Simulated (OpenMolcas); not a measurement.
# SiNH4F (SMILES N[SiH2]F) at 6 levels

We compute a comparison of 6 runs (HF/aug-cc-pVDZ, B3LYP/6-31G*, B3LYP/aug-cc-pVDZ, M06-2X/aug-cc-pVDZ, TPSS/aug-cc-pVDZ, revPBE/aug-cc-pVDZ) of SiNH4F. 

The results are computed with OpenMolcas 26.06.

**1. The structure to begin with**

SiNH4F has 7 atoms, charge 0, and is taken as a singlet. SMILES: `N[SiH2]F`. The N1–H5 distance was set to 1.308 Å, away from the relaxed value.

Bond lengths: N1–Si2 1.696 Å, Si2–F3 1.605 Å, N1–H4 1.006 Å, Si2–H6 1.479 Å, Si2–H7 1.479 Å. Angles: N1–Si2–F3 114.6°, N1–Si2–H6 108.3°, N1–Si2–H7 108.3°, F3–Si2–H6 105.8°, F3–Si2–H7 105.8°, Si2–N1–H4 122.0°, H6–Si2–H7 114.0°. A long bond or contact: N1–H5 1.308 Å.

**2. A single-point energy at HF/aug-cc-pVDZ (run 1)**

Input file mol.input:

```
&gateway
baslib = $CurrDir
basisset
N.aug-cc-pVDZ....
N1 -0.485305 0.286653 -0.735234 angstrom
End of Basis
basisset
Si.aug-cc-pVDZ....
Si2 0.807295 -0.168047 0.263366 angstrom
End of Basis
basisset
F.aug-cc-pVDZ....
F3 0.791295 -1.706247 0.719766 angstrom
End of Basis
basisset
H.aug-cc-pVDZ....
H4 -0.510405 0.052753 -1.713634 angstrom
H5 -1.682200 0.513500 -0.258400 angstrom
H6 0.732095 0.623853 1.510666 angstrom
H7 2.065595 0.015653 -0.492334 angstrom
End of Basis
&seward
&scf
thresholds = 1e-10 1e-07 1e-07 1e-05
prorbitals = 1
```

The basis set aug-cc-pVDZ is read from a file made from the Basis Set Exchange's data (not shown).

Started as:

```bash
export MOLCAS_MEM=1860
pymolcas mol.input > mol.log
```

The program printed:

```text
--- Start Module: gateway ---
[...]
--- Stop Module: gateway /rc=_RC_ALL_IS_WELL_ ---
--- Start Module: seward ---
[...]
      Basis functions          109
--- Stop Module: seward /rc=_RC_ALL_IS_WELL_ ---
[...]
--- Start Module: scf ---
[...]
       Convergence after  13 Iterations
[...]
::    Total SCF energy                               -445.2078388458
[...]
      Total spin, S                                     0.0000000000
[...]
      Total electronic charge=   34.000000
      Total            charge=   -0.000000
[...]
      Dipole Moment (debye):
      Origin of the operator (angstrom)=    0.4835   -0.4905    0.1505
                   X= -1.2424E+00               Y=  1.2610E+00               Z= -1.0288E+00           Total=  2.0475E+00
      Quadrupole Moment (debye*angstrom):
[...]
--- Stop Module: scf /rc=_RC_ALL_IS_WELL_ ---
[...]
```

Wall time 13 s (1 thread of Intel Xeon Platinum 8488C (Sapphire Rapids), shared host); peak memory 0.64 GiB.

**3. A single-point energy at B3LYP/6-31G(d) (Cartesian functions) (run 2)**

Input file mol.input:

```
>>> EXPORT MOLCAS_PRINT=2

&gateway
 baslib = $CurrDir
 coord
 7
 bohr
 N     -0.91709354     0.54169566    -1.38939090
 Si     1.52556645    -0.31756281     0.49768961
 F      1.49533083    -3.22433953     1.36016061
 H     -0.96452566     0.09968872    -3.23829894
 H     -3.17889729     0.97037436    -0.48830523
 H      1.38345905     1.17891131     2.85474501
 H      3.90340883     0.02957988    -0.93037642
 basis = 6-31Gs
 group = NoSym

&seward
 gridinput
 Grid=UltraFine
 End of Grid

&scf
 ksdft = B3LYP
 thresholds = 1e-10 1e-07 1e-07 1e-05
 prorbitals = 1 2
```

The basis set 6-31G* is read from a file made from the Basis Set Exchange's data (not shown).

Started as:

```bash
export MOLCAS_MEM=1860
pymolcas mol.input > mol.log
```

The program printed:

```text
--- Start Module: gateway ---
[...]
--- Stop Module: gateway /rc=_RC_ALL_IS_WELL_ ---
--- Start Module: seward ---
[...]
      Basis functions           57
--- Stop Module: seward /rc=_RC_ALL_IS_WELL_ ---
--- Start Module: scf ---
[...]
       Convergence after  13 Iterations
[...]
::    Total KS-DFT energy                            -446.5315896816
[...]
      Total spin, S                                     0.0000000000
[...]
      Total electronic charge=   34.000000
      Total            charge=   -0.000000
[...]
      Dipole Moment (debye):
      Origin of the operator (angstrom)=    0.4835   -0.4905    0.1505
                   X= -1.4100E+00               Y=  9.9182E-01               Z= -1.1497E+00           Total=  2.0721E+00
      Quadrupole Moment (debye*angstrom):
[...]
--- Stop Module: scf /rc=_RC_ALL_IS_WELL_ ---
[...]
```

Run time: 10 s. Hardware: 1 thread of Intel Xeon Platinum 8488C (Sapphire Rapids), shared host; peak memory 0.39 GiB.

Runs 3 to 5 aren't shown in full; the table further down has their settings and results.

**4. The energy at revPBE/aug-cc-pVDZ (run 6)**

Input file struct.xyz:

```xyz
7

N     -0.485305     0.286653    -0.735234
Si     0.807295    -0.168047     0.263366
F      0.791295    -1.706247     0.719766
H     -0.510405     0.052753    -1.713634
H     -1.682200     0.513500    -0.258400
H      0.732095     0.623853     1.510666
H      2.065595     0.015653    -0.492334
```

Input file job.inp:

```
>>> EXPORT MOLCAS_PRINT=2

&GATEWAY
 BasLib
 $CurrDir
 Coord
 struct.xyz
 Basis
 aug-cc-pVDZ
 Group
 NoSym

&SEWARD
 GridInput
 Grid=UltraFine
 End of Grid

&SCF
 KSDFT
 revPBE
 Thresholds
 1e-10 1e-07 1e-07 1e-05
 PrOrbitals
 1 1
```

The basis set aug-cc-pVDZ is read from a file made from the Basis Set Exchange's data (not shown).

Started as:

```bash
export MOLCAS_MEM=1860
pymolcas job.inp > job.log
```

The program printed:

```text
--- Start Module: gateway ---
[...]
--- Stop Module: gateway /rc=_RC_ALL_IS_WELL_ ---
--- Start Module: seward ---
[...]
      Basis functions          109
--- Stop Module: seward /rc=_RC_ALL_IS_WELL_ ---
[...]
--- Start Module: scf ---
[...]
       Convergence after  14 Iterations
[...]
::    Total KS-DFT energy                            -446.4357091938
[...]
      Total spin, S                                     0.0000000000
[...]
      Total electronic charge=   34.000000
      Total            charge=   -0.000000
[...]
      Dipole Moment (debye):
      Origin of the operator (angstrom)=    0.4835   -0.4905    0.1505
                   X= -1.2365E+00               Y=  1.0989E+00               Z= -1.0216E+00           Total=  1.9443E+00
      Quadrupole Moment (debye*angstrom):
[...]
--- Stop Module: scf /rc=_RC_ALL_IS_WELL_ ---
[...]
```

Wall time 38 s (1 thread of Intel Xeon Platinum 8488C (Sapphire Rapids), shared host); peak memory 0.64 GiB.

**5. Overview of the runs**

| run | level | Cartesian functions | integration grid | energy (Eh) | dipole moment (D) | HOMO energy (eV) | LUMO energy (eV) | wall time |
| --- | --- | --- | --- | --- | --- | --- | --- | --- |
| 1 | HF/aug-cc-pVDZ | no | – | -445.207839 | 2.05 | -11.67 | 0.84 | 13 s |
| 2 | B3LYP/6-31G* (Cartesian functions) | yes | UltraFine | -446.531590 | 2.07 | -7.39 | -0.23 | 10 s |
| 3 | B3LYP/aug-cc-pVDZ | no | UltraFine | -446.573815 | 1.98 | -7.77 | -1.20 | 37 s |
| 4 | M06-2X/aug-cc-pVDZ | no | UltraFine | -446.467825 | 2.01 | -9.40 | -0.46 | 46 s |
| 5 | TPSS/aug-cc-pVDZ | no | UltraFine | -446.591637 | 1.94 | -6.62 | -1.52 | 47 s |
| 6 | revPBE/aug-cc-pVDZ | no | UltraFine | -446.435709 | 1.94 | -6.51 | -1.71 | 38 s |

**6. Outcome**

```
            quantity          value
 run 6: total energy  -446.43571 Eh
run 6: dipole moment         1.94 D
  run 6: HOMO energy       -6.51 eV
  run 6: LUMO energy       -1.71 eV
run 6: HOMO–LUMO gap        4.80 eV
```

The dipole moment (its size) runs from 1.94 D (TPSS/aug-cc-pVDZ) to 2.07 D (B3LYP/6-31G*). The two ends differ in method and basis. The HOMO–LUMO gap runs from 4.80 eV (revPBE/aug-cc-pVDZ) to 12.51 eV (HF/aug-cc-pVDZ). Exact exchange widens orbital gaps. Totals of different functionals can't be ranked against each other. All runs together took 3.2 min, the longest 47 s.
